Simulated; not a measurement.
`C/C=C(\F)CF` + H₂ → `C/C=C(/C)F` + H–F at 700 K and 1 bar (hydrogenolysis of a C–F bond).

Isolated molecules relaxed with PBE0-D4/def2-TZVP; ΔE leaves out vibrations. CCSD(T)/CBS adds triple-zeta CCSD(T) − MP2 to the extrapolated MP2 energy (def2 sets, frozen cores). This one scheme is used for every species. Double bonds are as drawn, so ΔE can hold a change between cis and trans. Each species was taken in one conformer, which may not be the lowest.

```
      species  CCSD(T)/CBS energy (Eh)  H − E (kJ/mol)  S (J/(mol·K))
`C/C=C(\F)CF`               -355.37321           324.3          457.0
           H₂                 -1.17544            46.8          155.3
 `C/C=C(/C)F`               -256.19879           337.6          430.0
          H–F               -100.39570            45.2          198.5
```

H − E and S are ideal-gas, rigid-rotor, harmonic terms from PBE0-D4/def2-TZVP, for one conformer and one mirror image of each species. For small species the MP2-based limit differs from directly extrapolated CCSD(T) by up to some mEh (0.8 for H₂); such offsets cancel only in part. 1 Eh = 2625.50 kJ/mol, R = 8.31446 J/(mol·K).

**Question.** By hand: ΔE, ΔH, ΔS and ΔG.

**Answer.** ΔE = (-256.19879) + (-100.39570) − (-355.37321) − (-1.17544) = -0.04584 Eh = -120.4 kJ/mol. Δ(H − E) = 337.6 + 45.2 − 324.3 − 46.8 = 11.7, so ΔH = -108.7 kJ/mol. ΔS = 430.0 + 198.5 − 457.0 − 155.3 = 16.2 J/(mol·K). ΔG = -108.7 − 700 × (16.2)/1000 = -120.0 kJ/mol.

**Question.** By hand: the equilibrium constant, and the temperature at which ΔG would vanish if ΔH and ΔS stayed fixed.

**Answer.** log₁₀ K = −ΔG/(RT ln 10) = 9.0. ΔH and −TΔS have one sign here, so there is no such temperature.

ΔH outweighs TΔS. A doubt of 5 kJ/mol in ΔE shifts log₁₀ K by 0.4 here. Other conformers and mirror images would add mixing entropy, several J/(mol·K) or more a flexible species. These are equilibria of isolated gas molecules and say nothing of rates. Largest T1 diagnostic: 0.011 (customary marks: 0.02 for closed shells, 0.045 for open ones).

Wall times of runs on species here (2 to 12 atoms): PBE0-D4/def2-TZVP relaxation (4 runs), 0.15 to 33 s each; PBE0-D4/def2-TZVP vibrational analysis (4 runs), 0.15 s to 4.8 min each. They ran on 2 to 4 threads of Intel Xeon 6975P-C (where recorded). Some hosts were shared, so the times are rough. The program was a development build.
